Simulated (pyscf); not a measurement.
H₂Si=S + H₂S -> HS–SH + SiH₂ [singlet] (concerted two-bond exchange; singlet surface; S–Si, H–S broken, S–S, H–S formed). PySCF, gas phase, ωB97X-D3(BJ)/def2-SVP geometries. Correlated levels are frozen-core, on RHF or UHF. ΔMP2 is the change of the MP2 total energy from the triple- to the quadruple-zeta basis. Energies in kJ/mol from the separated reactants.

```csv
level,barrier,reaction energy
PBE/def2-TZVP,140.9,+216.7
r²SCAN/def2-TZVP,…,+236.7
B3LYP-D3(BJ)/def2-TZVP,175.5,+215.2
PBE0-D3(BJ)/def2-TZVP,175.7,+219.9
M06-2X/def2-TZVP,214.7,+213.1
MP2/def2-QZVPP,197.1,+242.9
CCSD(T)/def2-TZVPP + ΔMP2(QZVPP),…,…
```

Question: Fill in the missing entries.

Answer: 
- r²SCAN/def2-TZVP, barrier: 161.6
- CCSD(T)/def2-TZVPP + ΔMP2(QZVPP), barrier: 194.3
- CCSD(T)/def2-TZVPP + ΔMP2(QZVPP), reaction energy: +221.5

On the product side the descent ends in an adduct with a S–Si contact, 100.5 kJ/mol under the separated species and 109.5 kJ/mol under the saddle at ωB97X-D3(BJ)/def2-TZVP. At PBE, r²SCAN, B3LYP-D3(BJ), PBE0-D3(BJ), MP2, CCSD(T) the saddle lies under the separated products, which points to a path from their complex (located at ωB97X-D3(BJ) alone), and parting the products costs more than the saddle. What is counted as broken (S–Si) persists as a longer contact in the product adduct; parting that adduct is a step of its own. The reactants may also form a dative adduct at H₂Si=S; it and routes through it were not searched. At ωB97X-D3(BJ)/def2-TZVP the barrier from the zero used here is 232.1 kJ/mol. The same reactants have a lower exit, to HS–SiH₂–SH (barrier -14.4 kJ/mol at ωB97M-D3(BJ)/def2-TZVP, against +229.7 kJ/mol here). One saddle was located; it need not be the lowest between these sides. One closed-shell reference is unstable to symmetry breaking; treat the single-reference values with care. The CCSD(T) − MP2 part came from the unnamed code, without density fitting, on the same reference.
